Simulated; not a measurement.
## Molecular dynamics of C2H4N, charge +1

Input file:

```yaml
crystal:
  periodic: [false, false, false]
  atoms:
    - { symbol: C, position_ang: [-1.34219, -0.753718, -0.877506] }
    - { symbol: C, position_ang: [-0.803139, 0.150838, -0.228039] }
    - { symbol: "N", position_ang: [-0.309408, 1.114071, 0.708566] }
    - { symbol: H, position_ang: [-1.664146, -1.6183, -1.390031] }
    - { symbol: H, position_ang: [-0.796894, 1.237993, 1.643174] }
    - { symbol: H, position_ang: [0.703597, 0.817477, 0.988759] }
    - { symbol: H, position_ang: [-0.264562, 2.059933, 0.237563] }
total_charge: 1
basis:
  gaussian: { orbitals: STO-3G }
hamiltonian:
  xc: pbe
  dispersion: d4
md:
  timestep: 0.5
  n_steps: 400
  ensemble: nvt_langevin
  temperature: 400.0
  initial_velocities: maxwell_boltzmann
  seed: 511516
  friction: 0.01
  masses: [{ species: H, mass: 10.0 }]
scf:
  lower_state_search: "off"
```

Command:

```bash
$ dft run input.yaml --threads 1 --pin off --max-ram 2048MiB --backend cpu --events-out ev --progress --plain --runs-dir out
```

It goes on from the last frame of an earlier run, with new velocities.

Output, in part (step lines, the closing report, with atoms numbered from 0; the dipole of an ion depends on the origin):

```
md step     0: t =     0.00 fs  T =   342.9 K  F+E_penalty+E_count = -3569.83378558 eV  E_kin = 0.310224 eV  (12 SCF iters)
md step     1: t =     0.50 fs  T =   355.2 K  F+E_penalty+E_count = -3569.83616573 eV  E_kin = 0.321428 eV  (19 SCF iters)
md step     2: t =     1.00 fs  T =   370.8 K  F+E_penalty+E_count = -3569.84383552 eV  E_kin = 0.335486 eV  (19 SCF iters)
md step     3: t =     1.50 fs  T =   378.4 K  F+E_penalty+E_count = -3569.85714161 eV  E_kin = 0.342382 eV  (19 SCF iters)
md step     4: t =     2.00 fs  T =   384.6 K  F+E_penalty+E_count = -3569.87490597 eV  E_kin = 0.347992 eV  (19 SCF iters)
md step     5: t =     2.50 fs  T =   370.0 K  F+E_penalty+E_count = -3569.89474406 eV  E_kin = 0.334785 eV  (19 SCF iters)
md step     6: t =     3.00 fs  T =   406.5 K  F+E_penalty+E_count = -3569.91467897 eV  E_kin = 0.367788 eV  (19 SCF iters)
md step     7: t =     3.50 fs  T =   459.0 K  F+E_penalty+E_count = -3569.93171661 eV  E_kin = 0.415290 eV  (19 SCF iters)
[... lines left out ...]
md step   397: t =   198.50 fs  T =   601.5 K  F+E_penalty+E_count = -3569.72203545 eV  E_kin = 0.544238 eV  (19 SCF iters)
md step   398: t =   199.00 fs  T =   589.0 K  F+E_penalty+E_count = -3569.71082977 eV  E_kin = 0.532953 eV  (18 SCF iters)
md step   399: t =   199.50 fs  T =   563.8 K  F+E_penalty+E_count = -3569.69728607 eV  E_kin = 0.510132 eV  (18 SCF iters)
md step   400: t =   200.00 fs  T =   537.3 K  F+E_penalty+E_count = -3569.68474644 eV  E_kin = 0.486162 eV  (18 SCF iters)
Total energy: -3569.68476815 eV, -131.1834956101 hartree
Atom 0 at    -1.268834    -1.356726    -0.256499 Å, force     1.931651     4.154384     1.004979 eV/Å
Atom 1 at    -0.713678    -0.279539     0.058595 Å, force    -2.744176    -4.410814    -0.852459 eV/Å
Atom 2 at     0.063564     0.803931     0.535442 Å, force     1.021391     0.823186     2.230306 eV/Å
Atom 3 at    -1.864614    -2.147135    -0.684335 Å, force    -0.470502    -0.929814    -0.267432 eV/Å
Atom 4 at     0.040107     1.032972     1.616071 Å, force    -0.433691    -0.973058    -0.564636 eV/Å
Atom 5 at     1.099099     0.526368     0.383264 Å, force    -0.019121     1.100206    -0.562113 eV/Å
Atom 6 at    -0.289433     1.742582     0.160864 Å, force     0.714448     0.235910    -0.988646 eV/Å
Dipole moment:     0.476752     0.689247     0.320065 e Å
```

The steps, from the saved trajectory:

```
time (fs)  T (K)  potential energy less start (eV)
        0    343                             0.000
      6.5    391                            -0.013
       13    421                            -0.029
     19.5    340                             0.101
       26    415                             0.142
     32.5    296                             0.237
       39    238                             0.169
     45.5    328                             0.029
       52    501                            -0.029
     58.5    450                             0.066
       65    368                             0.172
     71.5    528                             0.128
       78    463                             0.132
     84.5    500                            -0.015
       91    443                             0.020
     97.5    401                             0.035
      104    465                             0.021
    110.5    528                            -0.045
      117    685                            -0.006
    123.5    531                             0.175
      130    532                             0.146
    136.5    542                             0.160
      143    673                             0.068
    149.5    478                             0.230
      156    583                             0.099
    162.5    613                             0.047
      169    411                             0.078
    175.5    447                             0.064
      182    459                             0.123
    188.5    578                             0.055
      195    412                             0.214
```

The run went to its last step. The mean temperature of the second half is 27 % above the set value. A run of 0.2 ps of so small a system gives no equilibrium averages. Limits of this set-up: minimal basis.

The same pairs are bonded in the first frame and the last. Pairs count as bonded within 1.25 times the sum of covalent radii (0.12 Å more for H–H).

Last frame:

```xyz
7
Properties=species:S:1:pos:R:3
C -1.269 -1.357 -0.257
C -0.714 -0.280 0.059
N 0.064 0.804 0.535
H -1.865 -2.147 -0.684
H 0.040 1.033 1.616
H 1.099 0.526 0.383
H -0.289 1.743 0.161
```

Run time: 2.8 min on 1 thread of Arm Neoverse V2, with other jobs on the host, peak memory 0.069 GiB.
